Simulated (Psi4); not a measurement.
**doublet CN at 6 levels**

We compute a comparison of 6 runs (U-r2SCAN/aug-cc-pVTZ, U-wB97M-V/aug-cc-pVTZ, UB2PLYP/aug-cc-pVTZ, UBHLYP/aug-cc-pVTZ, UCAM-B3LYP/aug-cc-pVTZ, UTPSS/aug-cc-pVTZ) of doublet CN. 

The calculation is run with Psi4 1.11.

## 1. Starting point

CN has 2 atoms, charge 0, and is taken as a doublet. As SMILES of the parent species, `[C-]#N`. Geometry: relaxed at PBE0-D4/def2-TZVPD. That shape belongs to the parent species and isn't relaxed for this state.

Bond lengths: C1–N2 1.170 Å.

## 2. Energy and forces at U-r2SCAN/aug-cc-pVTZ (run 1)

File cn.json:

```json
{
 "schema_name": "qcschema_input",
 "schema_version": 1,
 "molecule": {
  "schema_name": "qcschema_molecule",
  "schema_version": 2,
  "symbols": ["C", "N"],
  "geometry": [0.94429614, -0.30556871, 0.48622653, -0.94429614, 0.30556871, -0.48622653],
  "molecular_charge": 0,
  "molecular_multiplicity": 2,
  "fix_symmetry": "c1"
 },
 "driver": "gradient",
 "model": {
  "method": "r2scan",
  "basis": "aug-cc-pVTZ"
 },
 "keywords": {
  "reference": "uks",
  "puream": true,
  "e_convergence": 1e-09,
  "d_convergence": 1e-08,
  "scf_type": "pk",
  "dft_radial_points": 99,
  "dft_spherical_points": 590,
  "maxiter": 200,
  "scf_properties": ["LOWDIN_CHARGES", "MAYER_INDICES", "QUADRUPOLE"]
 }
}
```

Run with:

```bash
$ psi4 --qcschema cn.json -n 1 --memory 1600MB
```

stdout:

```text
Psi4 1.11 release

gradient() will perform analytic gradient computation.

   => Loading Basis Set <=

    Name: AUG-CC-PVTZ
    Role: ORBITAL
    Keyword: BASIS

         ---------------------------------------------------------
                                   SCF
                              UKS Reference
                        1 Threads,   1525 MiB Core
         ---------------------------------------------------------

  ==> Geometry <==

    Molecular point group: c1
    Full point group: C_inf_v

    Geometry (in Bohr), charge = 0, multiplicity = 2:

       Center              X                  Y                   Z               Mass
    ------------   -----------------  -----------------  -----------------  -----------------
         C           -0.000000000000     0.000000000000     1.190344093242    12.000000000000
         N            0.000000000000    -0.000000000000    -1.020070958304    14.003074004430

  Running in c1 symmetry.

[... 124 lines left out ...]
                        Total Energy        Delta E     RMS |[F,P]|
[... 4 lines left out ...]
   @UKS iter   3:   -92.62842352055671   -1.42492e+00   3.86953e-03 DIIS/ADIIS
[... 3 lines left out ...]
   @UKS iter   7:   -92.69573390631014   -6.16025e-06   1.54312e-05 DIIS
[... 3 lines left out ...]
   @UKS iter  11:   -92.69573905762714   -7.62427e-10   1.57426e-07 DIIS
[... 11 lines left out ...]
   @Spin Contamination Metric:   1.422548915E-02
[... 3 lines left out ...]
   @S   Observed:                5.000000000E-01
[... 44 lines left out ...]
    One-Electron Energy =                -162.2059909231221866
[... 3 lines left out ...]
    VV10 Nonlocal Energy =                  0.0000000000000000
[... 26 lines left out ...]
 Dipole Z            :          0.5591953            0.0015679            0.5607632
[... 97 lines left out ...]
    r2SCAN Meta-GGA XC Functional  (0.1021/acs.jpclett.0c02405)

    Deriv               =              1
    GGA                 =           TRUE
    Meta                =           TRUE

    Exchange Hybrid     =          FALSE
    MP2 Hybrid          =          FALSE

   => Exchange Functionals <=

    1.0000   XC_MGGA_X_R2SCAN

   => Correlation Functionals <=

    1.0000   XC_MGGA_C_R2SCAN

   => LibXC Density Thresholds  <==

    XC_MGGA_C_R2SCAN:  1.00E-15
    XC_MGGA_X_R2SCAN:  1.00E-11

   => Molecular Quadrature <=

    Radial Scheme          =       TREUTLER
    Pruning Scheme         =           NONE
    Nuclear Scheme         =       TREUTLER

    Blocking Scheme        =         OCTREE
    BS radius alpha        =              1
    Pruning alpha          =              1
    Radial Points          =             99
    Spherical Points       =            590
    Total Points           =         115263
    Total Blocks           =            941
    Max Points             =            255
    Max Functions          =             92
    Weights Tolerance      =       1.00E-15

  -Total Gradient:
     Atom            X                  Y                   Z
    ------   -----------------  -----------------  -----------------
       1       -0.000000000000    -0.000000000000     0.010084383579
       2       -0.000000000000    -0.000000000000    -0.010368279056

	total time  =          5 seconds =       0.08 minutes

    Psi4 run time: 0:00:21.70
```

The result, in JSON:

```text
{
 "driver": "gradient",
 "model": {
  "method": "r2scan",
  "basis": "aug-cc-pVTZ"
 },
 "success": true,
 "return_result": [-4.97056645510205e-15, -4.741960885036018e-14, 0.010084383578736644, -1.4373189509450632e-13, -3.055703363347441e-14, -0.010368279056155338],
 "properties": {
  "calcinfo_nbasis": 92,
  "calcinfo_nmo": 92,
  "calcinfo_nalpha": 7,
  "calcinfo_nbeta": 6,
  "calcinfo_natom": 2,
  "nuclear_repulsion_energy": 19.00095639079884,
  "return_energy": -92.69573905772721,
  "return_gradient": [-4.97056645510205e-15, -4.741960885036018e-14, 0.010084383578736644, -1.4373189509450632e-13, -3.055703363347441e-14, -0.010368279056155338],
  "scf_one_electron_energy": -162.2059909231222,
  "scf_two_electron_energy": 62.61651892397626,
  "scf_xc_energy": -12.10722344938013,
  "scf_dipole_moment": [-3.4090758224344154e-15, -6.5797308090549635e-15, 0.5607631935110609],
  "scf_total_energy": -92.69573905772721,
  "scf_total_gradient": [-4.97056645510205e-15, -4.741960885036018e-14, 0.010084383578736644, -1.4373189509450632e-13, -3.055703363347441e-14, -0.010368279056155338],
  "scf_iterations": 13
 }
}
```

It took 23 s on 1 thread of Intel Xeon Platinum 8488C (Sapphire Rapids), shared host; peak memory 0.73 GiB.

## 3. A single-point energy at U-wB97M-V/aug-cc-pVTZ (run 2)

File job.json:

```json
{
  "schema_name": "qcschema_input",
  "schema_version": 1,
  "molecule": {
    "schema_name": "qcschema_molecule",
    "schema_version": 2,
    "symbols": ["C", "N"],
    "geometry": [0.94429614, -0.30556871, 0.48622653, -0.94429614, 0.30556871, -0.48622653],
    "molecular_charge": 0,
    "molecular_multiplicity": 2,
    "fix_symmetry": "c1"
  },
  "driver": "energy",
  "model": {
    "method": "wb97m-v",
    "basis": "aug-cc-pVTZ"
  },
  "keywords": {
    "reference": "uks",
    "puream": true,
    "e_convergence": 1e-09,
    "d_convergence": 1e-08,
    "scf_type": "pk",
    "dft_radial_points": 99,
    "dft_spherical_points": 590,
    "maxiter": 200
  }
}
```

Run with:

```bash
$ psi4 --qcschema job.json -n 1 --memory 1600MB
```

stdout (excerpt; [...] marks lines left out):

```text
[...]
  Running in c1 symmetry.
[...]
   @UKS iter   4:   -92.71611856503038   -2.25808e-03   1.46135e-04 ADIIS/DIIS
[...]
   @UKS iter  12:   -92.71642740108841   -2.85780e-10   1.73064e-08 DIIS
[...]
   @S^2 Expected:                7.500000000E-01
[...]
 Multipole Moments:
 ------------------------------------------------------------------------------------
     Multipole            Electronic (a.u.)      Nuclear  (a.u.)        Total (a.u.)
 ------------------------------------------------------------------------------------
 L = 1.  Multiply by 2.5417464519 to convert [e a0] to [Debye]
 Dipole X            :         -0.0000000           -0.0000000           -0.0000000
 Dipole Y            :         -0.0000000            0.0000000           -0.0000000
 Dipole Z            :          0.5990033            0.0015679            0.6005712
 Magnitude           :                                                    0.6005712
[...]
```

The result, in JSON:

```text
{
 "driver": "energy",
 "model": {
  "method": "wb97m-v",
  "basis": "aug-cc-pVTZ"
 },
 "success": true,
 "return_result": -92.71642740109158,
 "properties": {
  "calcinfo_nbasis": 92,
  "calcinfo_nmo": 92,
  "calcinfo_nalpha": 7,
  "calcinfo_nbeta": 6,
  "calcinfo_natom": 2,
  "nuclear_repulsion_energy": 19.00095639079884,
  "return_energy": -92.71642740109158,
  "scf_one_electron_energy": -162.14121196123742,
  "scf_two_electron_energy": 59.07735022379654,
  "scf_vv10_energy": 0.054606120566565414,
  "scf_xc_energy": -8.708128175016112,
  "scf_dipole_moment": [-3.643571145010766e-15, -7.708998521941675e-15, 0.6005711856799913],
  "scf_total_energy": -92.71642740109158,
  "scf_iterations": 13
 }
}
```

It took 26 s on 1 thread of Intel Xeon Platinum 8488C (Sapphire Rapids), shared host; peak memory 0.81 GiB.

Run 3 isn't shown in full; the table further down has it.

## 4. The energy at UBHLYP/aug-cc-pVTZ (run 4)

File cn.inp:

```
memory 1600 mb

molecule {
  0 2
  C
  N 1 R2

  R2 = 1.169701
  symmetry c1
}

set globals {
  basis aug-cc-pVTZ
  reference uks
  puream true
  e_convergence 1e-09
  d_convergence 1e-08
  scf_type pk
  dft_radial_points 99
  dft_spherical_points 590
  maxiter 200
}

energy("bhhlyp")
```

Run with:

```bash
$ psi4 cn.inp cn.out -n 1
```

cn.out (excerpt; [...] marks lines left out):

```text
[...]
  Running in c1 symmetry.
[...]
   @UKS iter   4:   -92.68546111139705   -5.35874e-03   2.01330e-04 DIIS/ADIIS
[...]
   @UKS iter  12:   -92.68617995182424   -1.13479e-09   6.65581e-08 DIIS
[...]
   @S^2 Expected:                7.500000000E-01
[...]
 Multipole Moments:
 ------------------------------------------------------------------------------------
     Multipole            Electronic (a.u.)      Nuclear  (a.u.)        Total (a.u.)
 ------------------------------------------------------------------------------------
 L = 1.  Multiply by 2.5417464519 to convert [e a0] to [Debye]
 Dipole X            :         -0.0000000            0.0000000           -0.0000000
 Dipole Y            :         -0.0000000            0.0000000           -0.0000000
 Dipole Z            :         -0.6933554           -0.0015679           -0.6949233
 Magnitude           :                                                    0.6949233
[...]
```

It took 9.3 s on 1 thread of Intel Xeon Platinum 8488C (Sapphire Rapids), shared host; peak memory 0.66 GiB.

Run 5 isn't shown in full; the table further down has it.

## 5. A single-point energy at UTPSS/aug-cc-pVTZ (run 6)

File calc.in:

```
memory 1600 MB

molecule system {
  0 2
  C      0.94429614    -0.30556871     0.48622653
  N     -0.94429614     0.30556871    -0.48622653
  units au
  symmetry c1
}

set {
  basis aug-cc-pVTZ
  reference uks
  puream true
  e_convergence 1e-09
  d_convergence 1e-08
  scf_type pk
  dft_radial_points 99
  dft_spherical_points 590
  maxiter 200
}

e, wfn = energy("tpss", return_wfn=True)
oeprop(wfn, "LOWDIN_CHARGES", "QUADRUPOLE", "DIPOLE")
```

Run with:

```bash
$ psi4 calc.in calc.out -n 1
```

calc.out:

```text
Psi4 1.11 release

   => Loading Basis Set <=

    Name: AUG-CC-PVTZ
    Role: ORBITAL
    Keyword: BASIS

         ---------------------------------------------------------
                                   SCF
                              UKS Reference
                        1 Threads,   1525 MiB Core
         ---------------------------------------------------------

  ==> Geometry <==

    Molecular point group: c1
    Full point group: C_inf_v

    Geometry (in Bohr), charge = 0, multiplicity = 2:

       Center              X                  Y                   Z               Mass
    ------------   -----------------  -----------------  -----------------  -----------------
         C           -0.000000000000     0.000000000000     1.190344093242    12.000000000000
         N            0.000000000000    -0.000000000000    -1.020070958304    14.003074004430

  Running in c1 symmetry.

[... 124 lines left out ...]
                        Total Energy        Delta E     RMS |[F,P]|
[... 4 lines left out ...]
   @UKS iter   3:   -92.66934313170782   -1.64524e+00   4.57920e-03 DIIS/ADIIS
[... 3 lines left out ...]
   @UKS iter   7:   -92.76662789094370   -1.42367e-05   9.50430e-06 DIIS
[... 3 lines left out ...]
   @UKS iter  11:   -92.76662824557042   -1.02516e-09   2.61912e-08 DIIS
[... 11 lines left out ...]
   @Spin Contamination Metric:   8.195625940E-03
[... 3 lines left out ...]
   @S   Observed:                5.000000000E-01
[... 44 lines left out ...]
    One-Electron Energy =                -162.2331033766099608
[... 3 lines left out ...]
    VV10 Nonlocal Energy =                  0.0000000000000000
[... 26 lines left out ...]
 Dipole Z            :          0.4702926            0.0015679            0.4718605
[... 11 lines left out ...]
 ------------------------------------------------------------------------------------
     Multipole            Electronic (a.u.)      Nuclear  (a.u.)        Total (a.u.)
 ------------------------------------------------------------------------------------

 L = 1.  Multiply by 2.5417464519 to convert [e a0] to [Debye]
 Dipole X            :         -0.0000000           -0.0000000           -0.0000000
 Dipole Y            :         -0.0000000            0.0000000           -0.0000000
 Dipole Z            :          0.4702926            0.0015679            0.4718605
 Magnitude           :                                                    0.4718605

 L = 2.  Multiply by 1.3450342976 to convert [e a0^2] to [Debye ang]
 Quadrupole XX       :         -8.1686591            0.0000000           -8.1686591
 Quadrupole XY       :          0.0000000           -0.0000000            0.0000000
 Quadrupole XZ       :          0.0000000           -0.0000000            0.0000000
[... 5 lines of this table left out ...]
 Traceless ZZ        :        -10.2749940           10.5235518            0.2485578

 ------------------------------------------------------------------------------------
  Lowdin Charges: (a.u.)
   Center  Symbol    Alpha    Beta     Spin     Total
       1     C     3.37110  2.67225  0.69885 -0.04335
       2     N     3.62890  3.32775  0.30115  0.04335

  Total alpha =  7.00000, Total beta =  6.00000, Total charge = -0.00000

    Psi4 run time: 0:00:19.08
```

It took 20 s on 1 thread of Intel Xeon Platinum 8488C (Sapphire Rapids), shared host; peak memory 0.74 GiB.

## 6. Overview of the runs

```tsv
run	level	task	frozen core orbitals	fitting correlation	energy (Eh)	dipole moment (D)	HOMO energy (eV)	LUMO energy (eV)	wall time
1	U-r2SCAN/aug-cc-pVTZ	gradient	0	–	-92.695739	1.43	-9.66	-7.10	23 s
2	U-wB97M-V/aug-cc-pVTZ	energy	0	–	-92.716427	1.53	-13.11	-4.49	26 s
3	UB2PLYP/aug-cc-pVTZ (density fitting for correlation)	energy	2	density fitting	-92.681665	–	-12.01	-4.81	9.3 s
4	UBHLYP/aug-cc-pVTZ	energy	0	–	-92.686180	1.77	-12.07	-5.39	9.3 s
5	UCAM-B3LYP/aug-cc-pVTZ	gradient	0	–	-92.697762	1.54	-12.28	-5.49	20 s
6	UTPSS/aug-cc-pVTZ	energy	0	–	-92.766628	1.20	-9.45	-7.45	20 s
```

## 7. Outcome

| quantity | value |
| --- | --- |
| run 6: total energy | -92.76663 Eh |
| run 6: dipole moment | 1.20 D |
| run 6: HOMO energy (highest over α and β) | -9.45 eV |
| run 6: LUMO energy (lowest over α and β) | -7.45 eV |
| run 6: ⟨S²⟩ | 0.758 |

What this shows: Among the runs that give it from their own density at one geometry, the dipole moment runs from 1.20 D (UTPSS/aug-cc-pVTZ) to 1.77 D (UBHLYP/aug-cc-pVTZ). Totals of different functionals can't be ranked against each other. All runs together took 1.8 min, the longest 26 s.
